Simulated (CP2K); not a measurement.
**CH2ClFO (SMILES OC(F)Cl) at AM1**

What is the vertical singlet–triplet gap of CH2ClFO at AM1? 

The calculation is run with CP2K 2026.2.

2 further runs of the same task are left out: 1 that didn't finish, 1 set aside as unsound or not needed.

## 1. The molecule

CH2ClFO: 6 atoms, total charge 0, spin state singlet. As SMILES, `OC(F)Cl`. The shape is that of a PBE0-D4/def2-TZVP optimisation. This is one conformer, not always the lowest.

Bond lengths: O1–C2 1.346 Å, C2–F3 1.357 Å, C2–Cl4 1.794 Å, O1–H5 0.965 Å, C2–H6 1.088 Å. Angles: O1–C2–F3 111.5°, O1–C2–Cl4 112.4°, F3–C2–Cl4 106.8°, O1–C2–H6 109.1°, F3–C2–H6 109.3°, Cl4–C2–H6 107.6°, C2–O1–H5 109.3°.

## 2. Energy and forces at AM1

Contents of molecule.xyz:

```xyz
6

O      0.504000     0.977100    -0.218300
C      0.086600    -0.212700     0.253800
F      0.593100    -1.241100    -0.471900
Cl    -1.699400    -0.378700     0.209500
H      0.156400     1.107000    -1.109400
H      0.401400    -0.315500     1.290300
```

Contents of calc.inp:

```
&GLOBAL
 PROJECT calc
 RUN_TYPE ENERGY_FORCE
 PRINT_LEVEL MEDIUM
&END

&FORCE_EVAL
 METHOD QUICKSTEP
 &DFT
  # Quickstep
  &QS
   METHOD AM1
   EPS_DEFAULT 1.0E-10
   &SE
    &COULOMB
     CUTOFF [angstrom] 50
     RC_RANGE [angstrom] 0
    &END
    &EXCHANGE
     CUTOFF [angstrom] 50
     RC_RANGE [angstrom] 0
    &END
   &END
  &END
  # cluster boundary conditions
  &POISSON
   PERIODIC NONE
   POISSON_SOLVER ANALYTIC
  &END
  &SCF
   SCF_GUESS ATOMIC
   EPS_SCF 1.0E-07
   MAX_SCF 50
   &OT
    MINIMIZER DIIS
    PRECONDITIONER FULL_SINGLE_INVERSE
   &END
   &OUTER_SCF
    EPS_SCF 1.0E-07
    MAX_SCF 8
   &END
  &END
  # extra output
  &PRINT
   &MOMENTS
    PERIODIC F
    REFERENCE COM
    MAX_MOMENT 1
   &END
   &MO_CUBES
    NLUMO 1
    NHOMO -1
    WRITE_CUBE F
   &END
   &HIRSHFELD OFF
   &END
  &END
 &END
 # structure
 &SUBSYS
  # box in angstrom
  &CELL
   ABC 12.3 12.3 12.4
   PERIODIC NONE
  &END
  &TOPOLOGY
   COORD_FILE_NAME molecule.xyz
   COORD_FILE_FORMAT XYZ
   &CENTER_COORDINATES
   &END
  &END
 &END
 # extra output
 &PRINT
  &FORCES ON
  &END
 &END
&END
```

On the command line:

```
$ OMP_NUM_THREADS=1 cp2k.psmp calc.inp > calc.out
```

Log:

```text
CP2K| version string:                                       CP2K version 2026.2
[...]
 GLOBAL| Method name                                                        CP2K
[...]
 GLOBAL| Run type                                                   ENERGY_FORCE
[...]
                             - Atoms:                                          6
[...]
                             - Spherical basis functions:                     18
[...]
 Number of electrons:                                                         26
[...]
     1 OT DIIS     0.80E-01    0.0     0.41434555       -45.0829830525 -4.51E+01
[...]
    12 OT DIIS     0.80E-01    0.0     0.00000010       -49.0853777356 -1.99E-12
  *** SCF run converged in    12 steps ***
  Core-core repulsion energy [eV]:                           1721.82070903513750
  Core Hamiltonian energy [eV]:                             -2215.03209928325077
  Two-electron integral energy [eV]:                        -1684.93933011889908
  Electronic energy [eV]:                                   -3057.50176434269997
  Total energy [eV]:                                        -1335.68105530756270
  Atomic reference energy [eV]:                              1330.78538157272806
  Heat of formation [kcal/mol]:                              -112.89692727632809
[...]
 SE_DIPOLE| Moment [Debye]         -0.46383064      -0.49869329       0.03960578
 SE_DIPOLE| Derivative [a.u.]       0.00000000       0.00000000       0.00000000
 *** WARNING in qs_scf_post_se.F:140 :: Printing of MO cube files not ***
 *** implemented for Semi-Empirical method.                           ***
 ENERGY| Total FORCE_EVAL ( QS ) energy [hartree]            -49.085377735603544
 FORCES| Atomic forces [hartree/bohr]
 FORCES|   Atom     x               y               z               |f|
 FORCES|      1  1.92051310E-02  3.85171008E-02 -2.14411720E-02   4.80845918E-02
 FORCES|      2 -2.75586085E-02 -3.89119514E-02  1.40737192E-02   4.97160582E-02
 FORCES|      3  2.12138295E-02 -8.81397450E-03 -2.14292795E-02   3.14153900E-02
 FORCES|      4 -2.03942993E-02  3.55454289E-03  5.06029994E-03   2.13112378E-02
 FORCES|      5  1.71803333E-03  3.90032935E-03 -6.10979265E-03   7.44941432E-03
 FORCES|      6  5.81591400E-03  1.75395289E-03  2.98462251E-02   3.04581411E-02
 FORCES| Sum    -8.25728375E-16  1.24206201E-15  1.11022302E-16
 FORCES| Total atomic force                                       1.49561738E-15
[...]
```

It took 0.66 s on 1 thread of Arm Neoverse V1, shared host.

## 3. The triplet, same level

molecule.xyz is that of step 2.

Contents of mol.inp:

```
&GLOBAL
  PROJECT mol
  RUN_TYPE ENERGY_FORCE
  PRINT_LEVEL MEDIUM
&END GLOBAL
&FORCE_EVAL
  METHOD QS
  &DFT
    MULTIPLICITY 3
    UNRESTRICTED_KOHN_SHAM T
    &QS
      METHOD AM1
      EPS_DEFAULT 1.0E-10
      &SE
        &COULOMB
          CUTOFF [angstrom] 50
          RC_RANGE [angstrom] 0
        &END COULOMB
        &EXCHANGE
          CUTOFF [angstrom] 50
          RC_RANGE [angstrom] 0
        &END EXCHANGE
      &END SE
    &END QS
    # no periodic images
    &POISSON
      PERIODIC NONE
      POISSON_SOLVER ANALYTIC
    &END POISSON
    &SCF
      SCF_GUESS ATOMIC
      EPS_SCF 1.0E-07
      MAX_SCF 150
      ADDED_MOS 2
      &DIAGONALIZATION
        ALGORITHM STANDARD
      &END DIAGONALIZATION
      &MIXING
        METHOD DIRECT_P_MIXING
        ALPHA 0.4
      &END MIXING
    &END SCF
    &PRINT
      &MOMENTS
        PERIODIC F
        REFERENCE COM
        MAX_MOMENT 1
      &END MOMENTS
      &MO ON
        ENERGIES T
        OCCUPATION_NUMBERS T
        NDIGITS 6
        &EACH
          QS_SCF 0
        &END EACH
        ADD_LAST NUMERIC
      &END MO
      &HIRSHFELD OFF
      &END HIRSHFELD
    &END PRINT
  &END DFT
  &SUBSYS
    &CELL
      ABC 12.3 12.3 12.4
      PERIODIC NONE
    &END CELL
    &TOPOLOGY
      COORD_FILE_NAME molecule.xyz
      COORD_FILE_FORMAT XYZ
      &CENTER_COORDINATES
      &END CENTER_COORDINATES
    &END TOPOLOGY
  &END SUBSYS
  # extra output
  &PRINT
    &FORCES ON
    &END FORCES
  &END PRINT
&END FORCE_EVAL
```

On the command line:

```
$ OMP_NUM_THREADS=1 cp2k.psmp mol.inp > mol.out
```

Log:

```text
CP2K| version string:                                       CP2K version 2026.2
[...]
 GLOBAL| Method name                                                        CP2K
[...]
 GLOBAL| Run type                                                   ENERGY_FORCE
[...]
                             - Atoms:                                          6
[...]
                             - Spherical basis functions:                     18
[...]
 Number of electrons:                                                         14
[...]
     1 P_Mix/Diag. 0.40E+00    0.0     0.38375048       -44.4647870904 -4.45E+01
[...]
    48 DIIS/Diag.  0.17E-07    0.0     0.00000001       -48.9402961081 -3.55E-14
  *** SCF run converged in    48 steps ***
  Core-core repulsion energy [eV]:                           1721.82070903513750
  Core Hamiltonian energy [eV]:                             -2196.54874623940987
  Two-electron integral energy [eV]:                        -1714.01029249238081
  Electronic energy [eV]:                                   -3053.55389248560050
  Total energy [eV]:                                        -1331.73318345046277
  Atomic reference energy [eV]:                              1330.78538157272806
  Heat of formation [kcal/mol]:                               -21.85683226837742
[...]
 SE_DIPOLE| Moment [Debye]          2.44389598      -0.11508071      -0.23754933
 SE_DIPOLE| Derivative [a.u.]       0.00000000       0.00000000       0.00000000
 ENERGY| Total FORCE_EVAL ( QS ) energy [hartree]            -48.940296108078869
 FORCES| Atomic forces [hartree/bohr]
 FORCES|   Atom     x               y               z               |f|
 FORCES|      1  3.23958393E-02  5.17350119E-02 -2.04985418E-02   6.43909317E-02
 FORCES|      2  2.09248227E-02 -3.63562093E-02 -3.74307906E-05   4.19478672E-02
 FORCES|      3  2.83804513E-02 -1.20142867E-02 -1.93217620E-02   3.63747658E-02
 FORCES|      4 -8.49995020E-02 -4.60886032E-03  1.21069853E-02   8.59810213E-02
 FORCES|      5  7.91695378E-04 -5.02191420E-04 -2.54837529E-03   2.71536266E-03
 FORCES|      6  2.50669329E-03  1.74653585E-03  3.02991246E-02   3.04527642E-02
 FORCES| Sum    -2.04003481E-15  2.70616862E-16 -1.66533454E-16
 FORCES| Total atomic force                                       2.06463287E-15
[...]
```

It took 0.34 s on 1 thread of Arm Neoverse V1, shared host.

## 4. Results

Level: AM1.

| quantity | value |
| --- | --- |
| singlet: total energy | -49.08538 Eh |
| singlet: dipole moment | 0.68 D |
| singlet: heat of formation at this unrelaxed shape | -112.9 kcal/mol |
| singlet: largest force on an atom | 2.557 eV/Å |
| triplet: total energy | -48.94030 Eh |
| triplet: dipole moment | 2.46 D |
| triplet: HOMO energy (highest over α and β) | -8.15 eV |
| triplet: LUMO energy (lowest over α and β) | -3.66 eV |
| triplet: heat of formation at this unrelaxed shape | -21.9 kcal/mol |
| triplet: largest force on an atom | 4.421 eV/Å |
| vertical energy of the triplet above the singlet | 3.948 eV |

In words: At this shape the triplet lies 3.95 eV (381 kJ/mol) above the singlet. The largest force (singlet) is 2.56 eV/Å: the shape isn't a stationary point for this species at this level.
